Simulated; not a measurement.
Born–Oppenheimer molecular dynamics of H₄N (5 atoms, charge 1, multiplicity 1). It goes on from the last frame of an earlier run, with new velocities.

All numbers below come from RKS B3LYP-D4/6-31G.

```
ensemble        : NVT, Langevin thermostat
time step       : 1 fs
steps asked     : 266
set temperature : 1000 K
friction        : 0.02 /fs
seed            : 303812
```

Frames 1 fs apart, positions in Å, forces in eV/Å.

Velocities at 110 fs (Å/ps):

```
N -2.63 -7.09 -4.29
H -7.19 -25.05 7.01
H 20.24 -24.71 -11.12
H 18.68 -14.69 -10.62
H -62.63 19.72 5.81
```

```xyz
5
Properties=species:S:1:pos:R:3:forces:R:3 time_fs=110 energy_less_start_eV=0.060 T=642
N 0.592 -0.106 -0.422 1.16 -0.92 -3.46
H 1.448 0.402 -0.815 -1.09 -0.19 1.24
H -0.157 0.053 -1.182 0.62 -0.07 1.86
H 0.350 0.103 0.545 -0.26 0.55 0.05
H 0.864 -1.120 -0.496 -0.43 0.63 0.31
5
Properties=species:S:1:pos:R:3:forces:R:3 time_fs=111 energy_less_start_eV=0.027 T=602
N 0.588 -0.113 -0.427 0.87 -0.16 -2.87
H 1.438 0.374 -0.805 -0.53 0.04 0.93
H -0.134 0.027 -1.179 -0.10 0.38 1.36
H 0.365 0.093 0.536 -0.50 0.77 0.37
H 0.802 -1.098 -0.488 0.26 -1.04 0.22
5
Properties=species:S:1:pos:R:3:forces:R:3 time_fs=112 energy_less_start_eV=0.078 T=486
N 0.584 -0.119 -0.434 0.89 0.58 -1.45
H 1.428 0.345 -0.794 0.13 0.31 0.54
H -0.113 0.005 -1.159 -1.17 0.84 0.29
H 0.373 0.096 0.528 -0.61 0.88 0.45
H 0.749 -1.083 -0.473 0.76 -2.62 0.16
5
Properties=species:S:1:pos:R:3:forces:R:3 time_fs=113 energy_less_start_eV=0.141 T=413
N 0.580 -0.124 -0.441 1.05 0.60 -0.08
H 1.422 0.319 -0.784 0.70 0.48 0.15
H -0.106 -0.009 -1.139 -2.04 1.18 -0.73
H 0.377 0.111 0.517 -0.66 0.93 0.49
H 0.704 -1.085 -0.452 0.94 -3.20 0.17
5
Properties=species:S:1:pos:R:3:forces:R:3 time_fs=114 energy_less_start_eV=0.086 T=522
N 0.578 -0.128 -0.448 0.61 -0.42 0.65
H 1.423 0.296 -0.773 1.13 0.56 -0.21
H -0.117 -0.012 -1.132 -2.02 1.27 -1.02
H 0.370 0.139 0.505 -0.58 0.81 0.36
H 0.664 -1.110 -0.433 0.87 -2.22 0.21
5
Properties=species:S:1:pos:R:3:forces:R:3 time_fs=115 energy_less_start_eV=-0.032 T=854
N 0.576 -0.133 -0.457 -0.33 -1.47 0.79
H 1.435 0.280 -0.767 0.99 0.34 -0.36
H -0.147 -0.007 -1.139 -1.05 1.08 -0.52
H 0.354 0.177 0.492 -0.38 0.52 -0.05
H 0.625 -1.152 -0.411 0.77 -0.47 0.14
5
Properties=species:S:1:pos:R:3:forces:R:3 time_fs=116 energy_less_start_eV=-0.056 T=1124
N 0.571 -0.141 -0.469 -0.95 -1.85 0.88
H 1.458 0.275 -0.763 0.15 -0.21 -0.27
H -0.189 0.006 -1.149 0.14 0.73 0.08
H 0.329 0.217 0.479 -0.08 0.08 -0.62
H 0.588 -1.203 -0.383 0.74 1.25 -0.07
5
Properties=species:S:1:pos:R:3:forces:R:3 time_fs=117 energy_less_start_eV=0.061 T=976
N 0.564 -0.152 -0.479 -1.30 -1.60 1.17
H 1.480 0.272 -0.756 -0.71 -0.70 -0.18
H -0.228 0.025 -1.155 1.06 0.30 0.41
H 0.297 0.262 0.463 0.25 -0.45 -1.09
H 0.560 -1.251 -0.355 0.69 2.46 -0.31
5
Properties=species:S:1:pos:R:3:forces:R:3 time_fs=118 energy_less_start_eV=0.180 T=705
N 0.556 -0.163 -0.488 -1.50 -1.02 1.52
H 1.493 0.261 -0.749 -1.14 -0.94 -0.20
H -0.251 0.047 -1.154 1.52 -0.10 0.39
H 0.269 0.307 0.437 0.51 -0.87 -1.21
H 0.539 -1.275 -0.326 0.61 2.93 -0.50
5
Properties=species:S:1:pos:R:3:forces:R:3 time_fs=119 energy_less_start_eV=0.161 T=694
N 0.549 -0.173 -0.495 -1.38 -0.27 1.75
H 1.498 0.235 -0.743 -1.23 -0.95 -0.25
H -0.251 0.068 -1.150 1.44 -0.36 0.03
H 0.246 0.342 0.400 0.65 -1.03 -0.95
H 0.522 -1.264 -0.300 0.51 2.61 -0.58
5
Properties=species:S:1:pos:R:3:forces:R:3 time_fs=120 energy_less_start_eV=0.044 T=859
N 0.541 -0.181 -0.500 -1.00 0.62 1.84
H 1.495 0.191 -0.737 -0.90 -0.72 -0.36
H -0.229 0.080 -1.151 0.94 -0.46 -0.53
H 0.233 0.367 0.359 0.63 -0.93 -0.45
H 0.509 -1.225 -0.275 0.33 1.48 -0.50
5
Properties=species:S:1:pos:R:3:forces:R:3 time_fs=121 energy_less_start_eV=-0.014 T=938
N 0.533 -0.188 -0.501 -0.85 1.77 1.51
H 1.477 0.139 -0.730 0.01 -0.27 -0.57
H -0.199 0.085 -1.161 0.33 -0.51 -1.07
H 0.229 0.386 0.312 0.45 -0.53 0.30
H 0.500 -1.172 -0.250 0.06 -0.46 -0.16
```

Of the whole run (266 fs, mean temperature of the second half 814 K): The mean temperature of the second half is 19 % below the set value. A run of 0.27 ps of so small a system gives no equilibrium averages. Limits of this set-up: no polarisation functions.

The run took 62 s on 1 thread of Arm Neoverse V2, on a shared host, peak memory 0.07 GiB.
